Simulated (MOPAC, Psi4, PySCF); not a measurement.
Approach curve of the dimer H3N ··· CH4 (SMILES N and C), singlet. Monomers: optimised at B3LYP-D3(BJ) (def2-TZVP), held rigid. Orientation: lowest of the rigid-body minima from ten starts at GFN2-xTB. The monomers approach along the line of their centres of mass (distance R); nothing else relaxes. The table gives interaction energies.

| R / Å | A | B | C |
|---|---|---|---|
| 2.91 | 28.28 | 34.95 | 42.96 |
| 3.10 | 9.13 | 14.77 | 19.91 |
| 3.27 | 0.73 | 5.11 | 8.88 |
| 3.50 | -3.45 | -1.07 | 1.75 |
| 3.69 | -4.02 | -2.98 | -0.67 |
| 3.93 | -3.55 | -3.48 | -1.78 |
| 4.17 | -2.87 | -3.12 | -2.01 |
| 4.49 | -2.15 | -2.34 | -1.82 |
| 4.98 | -1.48 | -1.35 | -1.19 |
| 5.69 | -0.97 | -0.57 | -0.49 |
| 6.69 | -0.64 | -0.16 | -0.17 |
| 8.02 | -0.08 | -0.05 | -0.06 |

Energies in kJ/mol.

Task: Assign the columns to these levels of theory: PBE/def2-TZVP, counterpoise-corrected in Psi4; PM7, restricted, heats of formation in MOPAC; PySCF with restricted Hartree-Fock/LANL2DZ, no counterpoise correction.

Result: A is PM7; B is PBE/def2-TZVP; C is RHF/LANL2DZ.
